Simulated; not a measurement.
Input for the program: R-RI-MP2/aug-cc-pVTZ on C2H4 (SMILES C=C) with ghost functions, monomers drawn apart or pushed together. Files ending in .json are basis or fitting sets from the Basis Set Exchange.

Input:
```yaml
crystal:
  periodic: [false, false, false]
  atoms:
    - {symbol: C, position_ang: [0.55286186, 0.37814664, 0.23238373]}
    - {symbol: C, position_ang: [-0.51979850, -0.33351269, -0.08030164]}
    - {symbol: H, position_ang: [0.50620268, 1.45305112, 0.35926049]}
    - {symbol: H, position_ang: [1.52180358, -0.08345295, 0.37739485]}
    - {symbol: H, position_ang: [-0.47307577, -1.40849635, -0.20638181]}
    - {symbol: H, position_ang: [-1.48923763, 0.12873788, -0.22186758]}
basis:
  gaussian:
    orbitals: aug-cc-pVTZ
    fitting: {mean_field: def2-universal-JKFIT, correlation: aug-cc-pVTZ-RIFIT.json}
    ghost_atoms:
      - {symbol: C, position_ang: [0.54824638, -0.02313184, 4.15078054]}
      - {symbol: O, position_ang: [-0.52608771, -0.09153048, 4.47782155]}
magnetization: {spin_polarized: false}
correlation: {method: mp2, electrons: outside_noble_gas}
scf: {lower_state_search: off}
```

Output:

```
WARN dft: RAYON_NUM_THREADS=1 ignored (pool sized by the plan → 1); use --threads N
Functional definition: HF
these checks for a lower state are left out or cut short: stability, starts, cluster_reference, orbital_swaps, neighbouring_geometries, increment
integrals: 0.24 GiB planned
374 factors; integrals over basis functions are off by at most 9.6e-1 eV
mean field: 0.42 GiB planned
mean field evaluation 1: about -2122.3892 eV, gradient 2.7e1 eV
mean field evaluation 2: about -2123.9932 eV, gradient 1.0e1 eV
mean field evaluation 4: about -2124.2538 eV, gradient 1.4e-1 eV
mean field evaluation 8: about -2124.2539 eV, gradient 1.1e-6 eV
mean field -2124.25391945 eV, -78.0648916687 hartree, gradient 1.1e-6 eV, S^2 0.000000; 0 other end points of the search recorded, 0 dependent functions left out
2 core orbitals not correlated
608 factors; their error is unknown
reference -2124.25391945 eV, -78.0648916687 hartree; 6, 6 occupied and 268, 268 virtual orbitals, 608 factors
second order -9.23833837 eV of doubles, -0.00000000 eV of singles
Total energy: -2133.49225782 eV, -78.4043943418 hartree
Checks for a lower state left out: stability, starts, cluster_reference, orbital_swaps, neighbouring_geometries, increment
```

The calculation finished and met its thresholds.

Cost: about 1.2 core-seconds (a rough figure).
